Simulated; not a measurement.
Input (CCSD(T)/aug-cc-pVDZ):

Input:
```yaml
crystal:
  periodic: [false, false, false]
  atoms:
    - {symbol: As, position_ang: [0.00000000, 0.00000000, 0.00000000]}
basis:
  gaussian:
    orbitals: aug-cc-pVDZ
total_charge: 1
magnetization: {spin_polarized: true, initial_magnetization: 2}
correlation: {method: ccsd_t, electrons: outside_noble_gas}
scf: {lower_state_search: full}
```

End of the output:

```
integrals: 0.01 GiB planned
239 factors; integrals over basis functions are off by at most 1.8e-4 eV
mean field: 0.06 GiB planned
mean field evaluation 1: about -60785.1700 eV, gradient 4.9e0 eV
mean field evaluation 2: about -60785.1720 eV, gradient 4.9e0 eV
mean field evaluation 4: about -60785.3463 eV, gradient 3.4e-1 eV
mean field evaluation 8: about -60785.3475 eV, gradient 9.2e-7 eV
mean field evaluation 16: about -60785.3475 eV, gradient 1.6e-3 eV
mean field evaluation 32: about -60785.3475 eV, gradient 6.3e-6 eV
mean field evaluation 64: about -60785.3475 eV, gradient 5.3e-7 eV
mean field -60785.34753348 eV, -2233.8203200670 hartree, gradient 5.7e-6 eV, S^2 2.008946; 6 other end points of the search recorded, 0 dependent functions left out
14 core orbitals not correlated
reference -60785.34753348 eV, -2233.8203200670 hartree; 3, 1 occupied and 19, 21 virtual orbitals, 239 factors
second order -1.17997289 eV of doubles, -0.00000000 eV of singles
coupled cluster: 0.05 GiB planned
cycle   1  -1.49816737 eV  change   -3.2e-1 eV  update   4.7e-2
cycle   2  -1.63312933 eV  change   -1.3e-1 eV  update   1.7e-2
cycle   3  -1.63872908 eV  change   -5.6e-3 eV  update   3.9e-3
cycle   4  -1.64051842 eV  change   -1.8e-3 eV  update   5.8e-4
cycle   5  -1.63990202 eV  change    6.2e-4 eV  update   1.1e-4
cycle   6  -1.64013692 eV  change   -2.3e-4 eV  update   2.5e-5
cycle   7  -1.64008694 eV  change    5.0e-5 eV  update   5.4e-6
cycle   8  -1.64009521 eV  change   -8.3e-6 eV  update   9.5e-7
cycle   9  -1.64009429 eV  change    9.2e-7 eV  update   1.8e-7
perturbative correction -0.02065693 eV, -0.0007591283 hartree
Total energy: -60787.00828470 eV, -2233.8813515487 hartree
```
